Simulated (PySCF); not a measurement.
Donors bound to Zr(OH)4. Isolated molecules, 0 K electronic values unless said otherwise. One relaxed conformer stands for each flexible species; it need not be the lowest. Strings in code marks are SMILES.

Computed with TPSSh-D3(BJ)/def2-TZVP // PBE-D3(BJ)/def2-SVP run with PySCF. All candidates: neutral, multiplicity 1. 

The HOMO comes out as -7.00 eV. The HOMO–LUMO gap is 7.75 eV.

### Question
Name which member has these values.
A. [Zr(OH)4(pyridine)]
B. `CO`
C. [Zr(OH)4(O(CH3)2)]

### Answer
B, `CO`. The others give [Zr(OH)4(O(CH3)2)]: -7.10 eV, 6.99 eV; [Zr(OH)4(pyridine)]: -6.91 eV, 5.14 eV
